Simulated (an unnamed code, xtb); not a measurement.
Redistribution: C3H5F + CH3NO → C3H7N + CHFO

Species: C3H5F `C=CCF`, singlet; CH3NO (formamide) `NC=O`, singlet; C3H7N (allylamine) `C=CCN`, singlet; CHFO `O=CF`, singlet. The partners trade F for NH2; both sit on C, so the bond types are kept.

Shapes, held fixed at every level: PBE0-D4/def2-TZVP. Flexible molecules stand in one conformer, not always the lowest. Programs: unnamed code, xtb 6.7.1. Electronic energies: no zero-point or thermal term.

```tsv
level	kind	ΔE (kJ/mol)	less CCSD(T)/CBS estimate	core time (sum over the molecules)
GFN0-xTB	semi-empirical	+28.6	+0.6	–
HF/def2-TZVPP	Hartree–Fock	+38.9	+10.9	–
B3LYP-D4/def2-TZVPP	global hybrid	+38.3	+10.3	14 s
PBE0-D4/def2-TZVPP	global hybrid	+35.6	+7.6	10 s
wB97X-V/def2-TZVPP	range-separated hybrid	+32.5	+4.5	27 s
CCSD(T)/def2-TZVPP	coupled cluster or CI	+24.7	-3.3	3.5 min
CCSD/def2-TZVPP	coupled cluster or CI	+26.1	-1.9	–
CCSD(T)/CBS estimate	coupled cluster or CI	+28.0	0.0	6.5 min
```

The highest level, CCSD(T)/CBS estimate, gives ΔE = +28.0 kJ/mol; the levels span +24.7 to +38.9. The column of differences is taken from that level and isn't an error. No measured value is set beside it here. The CBS estimate extrapolates MP2 from def2-TZVPP and def2-QZVPP and adds CCSD(T) − MP2 in the triple-zeta set, cores frozen. Core time is wall time times threads, on shared x86 and Arm servers, and rough.

The runs behind this took 1 to 4 threads of various AMD EPYC, Arm Neoverse and Intel Xeon processors (where recorded). Some hosts were shared, so the times are rough. The unnamed code was a development build.
